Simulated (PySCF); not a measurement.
Gas-phase reaction: 4 CH2CF2 + C4H10 (n-butane) → 4 F2 + 3 C4H6 (cyclic)

Computed with PySCF (xtb for GFN2) and rigid-rotor harmonic-oscillator thermochemistry at 1 bar. S°(298 K) at PBE0/def2-TZVP differs from the NASA 1993 table for C4H10 (n-butane) (-9 J/mol/K); whether the harmonic model or the table's entry is off was not settled. † marks an energy on the PBE0/def2-TZVP geometry and frequencies; other levels use their own. MP2 freezes the core. 6-31G* has spherical d functions here. All species are closed-shell singlets. B3LYP is the form with VWN-RPA correlation. MP2 isn't extrapolated to the basis-set limit; its ΔH°(298 K) is 2091.1 kJ in def2-SVP and 2079.2 kJ in def2-TZVPP. The harmonic model lacks anharmonicity and excited electronic states, which grow with temperature; levels with a mode under 35 cm⁻¹ are left out. Internal rotation in C4H10 (n-butane) is treated as a harmonic vibration of one conformer, which makes the entropy rough.

```csv
level,"ΔE electronic, kJ","ΔH°(298 K), kJ","ΔS°(298 K), J/K","ΔG°(1400 K), kJ"
B3LYP/6-31G*,2057,2037,234,1722
BLYP/def2-TZVP†,1988,1969,234,1654
GFN2-xTB,1682,1661,227,1355
HF/6-31G*,2249,2230,238,1910
MP2/def2-SVP†,2110,2091,234,1776
MP2/def2-TZVPP†,2098,2079,234,1764
PBE/def2-SVP,2035,2014,234,1699
PBE/def2-TZVP†,1982,1964,234,1649
PBE0/def2-TZVP,2067,2048,234,1733
r2SCAN/def2-TZVP†,2093,2074,234,1759
```
ΔH° is lowest at GFN2-xTB and highest at HF/6-31G*. No reference value is set beside these.
